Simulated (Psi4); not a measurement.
**[PH2]− (phosphanide): r2SCAN/def2-QZVPPD (sweep point 7)**

Aim: the energy change on altering one bond length of [PH2]− (phosphanide) at r2SCAN/def2-QZVPPD (sweep point 7), from 2 runs. 

The calculation is run with Psi4 1.11.

**1. The system as given**

The species is [PH2]− (3 atoms), meant as a singlet with charge -1. SMILES: `[PH2-]`. The coordinates come from a GFN2-xTB relaxation.

Bond lengths: P1–H2 1.345 Å, P1–H3 1.345 Å. Angles: H2–P1–H3 91.0°.

**2. A single-point energy at r2SCAN/def2-QZVPPD (sweep point 7)**

Input file calc.dat:

```
memory 1600 mb

molecule {
  -1 1
  P      0.498920    -0.293580     0.245050
  H      0.105590     0.990220     0.165130
  H     -0.604500    -0.696650    -0.410180
  symmetry c1
}

set {
  reference rks
  puream true
  scf_type pk
  dft_radial_points 99
  dft_spherical_points 590
}

energy("r2scan/def2-QZVPPD")
print_variables()
```

Run with:

```bash
psi4 -i calc.dat -o calc.out -n 1
```

calc.out, shortened:

```text
[...]
  Running in c1 symmetry.
[...]
  Nuclear repulsion =   12.078193179372084
[...]
  Multiplicity = 1
[...]
  Nalpha       = 9
  Nbeta        = 9
[...]
    Number of basis functions: 142
[...]
   @RKS iter   1:  -342.33304406913248   -1.15987e-01   4.44431e-03 DIIS/ADIIS
[...]
   @RKS iter   8:  -342.52803457337529   -8.96984e-08   8.94698e-07 DIIS
[...]
    Orbital Energies [Eh]
    ---------------------
    Doubly Occupied:
       1A    -76.451348     2A     -6.174052     3A     -4.318861
       4A     -4.316196     5A     -4.313171     6A     -0.330820
       7A     -0.111318     8A     -0.021277     9A      0.068710
[...]
  @RKS Final Energy:  -342.52803457337529
   => Energetics <=
    Nuclear Repulsion Energy =             12.0781931793720840
    One-Electron Energy =                -501.9156389253069506
    Two-Electron Energy =                 171.4631682346141588
    DFT Exchange-Correlation Energy =     -24.1537570620545630
    Empirical Dispersion Energy =           0.0000000000000000
    VV10 Nonlocal Energy =                  0.0000000000000000
    Total Energy =                       -342.5280345733752938
[...]
 Multipole Moments:
 ------------------------------------------------------------------------------------
     Multipole            Electronic (a.u.)      Nuclear  (a.u.)        Total (a.u.)
 ------------------------------------------------------------------------------------
 L = 1.  Multiply by 2.5417464519 to convert [e a0] to [Debye]
 Dipole X            :          1.3719176           -1.5127552           -0.1408377
 Dipole Y            :         -0.7286777            0.8035019            0.0748242
 Dipole Z            :          0.0000000            0.0000000            0.0000000
 Magnitude           :                                                    0.1594801
[...]
```

It took 24 s on 1 thread of Intel Xeon Platinum 8488C (Sapphire Rapids), shared host; peak memory 1.2 GiB.

**3. The distorted shape**

Input file input.dat:

```
memory 1600 MB

molecule molecule1 {
  -1 1
  P      1.050656    -0.092036     0.572680
  H      0.657326     1.191764     0.492760
  H     -0.604500    -0.696650    -0.410180
  symmetry c1
}

set {
  basis def2-QZVPPD
  puream true
  scf_type pk
  dft_radial_points 99
  dft_spherical_points 590
}

energy('r2scan')
print_variables()
```

Run with:

```bash
psi4 -i input.dat -o output.dat -n 1
```

output.dat, shortened:

```text
[...]
  Running in c1 symmetry.
[...]
  Nuclear repulsion =   10.051782345975223
[...]
  Multiplicity = 1
[...]
  Nalpha       = 9
  Nbeta        = 9
[...]
    Number of basis functions: 142
[...]
   @RKS iter   1:  -342.28657763946404   -2.14566e-01   4.31964e-03 ADIIS/DIIS
[...]
   @RKS iter  10:  -342.48193801697437   -3.11091e-08   2.32725e-07 DIIS
[...]
    Orbital Energies [Eh]
    ---------------------
    Doubly Occupied:
       1A    -76.499248     2A     -6.215498     3A     -4.362946
       4A     -4.357690     5A     -4.353133     6A     -0.316238
       7A     -0.083463     8A     -0.033721     9A      0.056359
[...]
  @RKS Final Energy:  -342.48193801697437
   => Energetics <=
    Nuclear Repulsion Energy =             10.0517823459752229
    One-Electron Energy =                -497.4580520223439635
    Two-Electron Energy =                 168.9495993195389758
    DFT Exchange-Correlation Energy =     -24.0252676601445572
    Empirical Dispersion Energy =           0.0000000000000000
    VV10 Nonlocal Energy =                  0.0000000000000000
    Total Energy =                       -342.4819380169743681
[...]
 Multipole Moments:
 ------------------------------------------------------------------------------------
     Multipole            Electronic (a.u.)      Nuclear  (a.u.)        Total (a.u.)
 ------------------------------------------------------------------------------------
 L = 1.  Multiply by 2.5417464519 to convert [e a0] to [Debye]
 Dipole X            :          2.6541528           -2.0953379            0.5588149
 Dipole Y            :         -0.3135656            0.6196306            0.3060650
 Dipole Z            :         -0.0000000            0.0000000           -0.0000000
 Magnitude           :                                                    0.6371420
[...]
```

Wall time 26 s (1 thread of Intel Xeon Platinum 8488C (Sapphire Rapids), shared host); peak memory 1.2 GiB.

**4. Summary of results**

Level: r2SCAN/def2-QZVPPD (sweep point 7).

| quantity | value |
| --- | --- |
| first shape: total energy | -342.52803 Eh |
| first shape: HOMO energy | 1.87 eV |
| first shape: LUMO energy | 4.69 eV |
| first shape: HOMO–LUMO gap (to an unbound level, set by the basis) | 2.82 eV |
| distorted shape: total energy | -342.48194 Eh |
| distorted shape: HOMO energy | 1.53 eV |
| distorted shape: LUMO energy | 3.48 eV |
| distorted shape: HOMO–LUMO gap (to an unbound level, set by the basis) | 1.95 eV |
| energy change with the P1–H3 bond stretched from 1.345 to 2.018 Å | 1.254 eV |

With the P1–H3 bond stretched from 1.345 to 2.018 Å the energy rises by 1.25 eV (121 kJ/mol). The first shape isn't relaxed at this level, so the change isn't measured from a minimum. The HOMO (first shape) lies at positive energy, 1.87 eV, as semi-local functionals often give for anions; only total energies tell whether the electron is bound. The HOMO (distorted shape) lies at positive energy, 1.53 eV, as semi-local functionals often give for anions; only total energies tell whether the electron is bound.
